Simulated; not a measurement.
Conformers of C$_{4}$H$_{10}$S (`CCCCS`), each relaxed with PBE0-D4/def2-TZVP. CBS adds the triple-zeta coupled-cluster correction to the MP2 limit.

Not all of them had a frequency check.

Conformer A:

Z-matrix (Å, degrees):
```
C
C 1 1.521
H 1 1.094 2 111.0
H 1 1.092 2 112.1 3 -120.3
H 1 1.092 2 111.1 3 119.7
C 2 1.525 1 114.3 3 56.4
H 2 1.095 1 109.1 3 -65.0
H 2 1.096 1 109.7 3 179.4
C 6 1.518 2 113.5 1 65.5
H 6 1.097 2 109.4 1 -56.6
H 6 1.094 2 109.8 1 -172.9
S 9 1.812 6 114.1 2 175.2
H 9 1.091 6 111.9 2 -60.7
H 9 1.094 6 110.3 2 58.3
H 12 1.343 9 96.7 6 63.2
```

Conformer B:

```xyz
15

C     1.401   -1.175   -1.190
C     0.031   -0.811   -0.644
C     0.085    0.321    0.371
C    -1.284    0.688    0.907
S    -1.270    1.983    2.173
H     1.865   -0.320   -1.689
H     1.340   -1.990   -1.914
H     2.073   -1.491   -0.387
H    -0.632   -0.528   -1.469
H    -0.426   -1.692   -0.177
H     0.540    1.205   -0.093
H     0.737    0.047    1.207
H    -1.743   -0.171    1.405
H    -1.959    0.982    0.100
H    -0.757    2.954    1.400
```

Conformer C:

Z-matrix (Å, degrees):
```
C
C 1 1.518
H 1 1.094 2 111.4
H 1 1.092 2 111.5 3 120.3
H 1 1.094 2 111.1 3 -119.8
C 2 1.519 1 112.7 3 59.4
H 2 1.097 1 109.7 3 -62.2
H 2 1.094 1 110.0 3 -178.7
C 6 1.519 2 114.3 1 179.1
H 6 1.097 2 109.7 1 56.1
H 6 1.098 2 109.3 1 -59.8
S 9 1.815 6 115.1 2 -64.5
H 9 1.094 6 110.4 2 53.0
H 9 1.091 6 111.2 2 171.5
H 12 1.343 9 96.6 6 -65.9
```

(1) Which is lowest in electronic energy at CCSD(T)/CBS (frozen core, def2 sets), and by how much? (An estimate is asked.)

(2) Give the energies relative to B (kJ/mol) with r2SCAN-D4/def2-TZVPP, ωB97M-V/def2-TZVPP, SCS-MP2/def2-TZVPP, CCSD/def2-TZVPP, HF/def2-QZVPP, MP2/def2-QZVPP, HF/CBS(def2). (Best estimate.)

Results:

(1) The calculation gave: B; A lies 2.7 kJ/mol higher, C lies 0.9 kJ/mol higher. Gaps under about 2 kJ/mol don't settle the order.

(2) Computed: 
| level | A | C |
| --- | --- | --- |
| r2SCAN-D4/def2-TZVPP | 3.2 | 0.7 |
| ωB97M-V/def2-TZVPP | 2.6 | 0.3 |
| SCS-MP2/def2-TZVPP | 3.0 | 1.1 |
| CCSD/def2-TZVPP | 3.0 | 1.2 |
| HF/def2-QZVPP | 4.9 | 3.8 |
| MP2/def2-QZVPP | 2.6 | 0.7 |
| HF/CBS(def2) | 4.9 | 3.8 |

Wall times of runs on species here (15 atoms): PBE0-D4/def2-TZVPP single point (3 runs), 2.2 to 4.6 s each; r2SCAN-D4/def2-TZVPP single point (3 runs), 3 to 7.5 s each; B97M-V/def2-TZVPP single point, 15 s; PBE0-D4/def2-TZVP relaxation (3 runs), 13 to 26 s each; PBE0-D4/def2-TZVP vibrational analysis, 4.7 min; CCSD(T)/def2-TZVPP single point (3 runs), 2.9 to 18 min each. They ran on 4 threads of various Arm Neoverse and Intel Xeon processors. The hosts were shared, so the times are rough. The program was a development build.
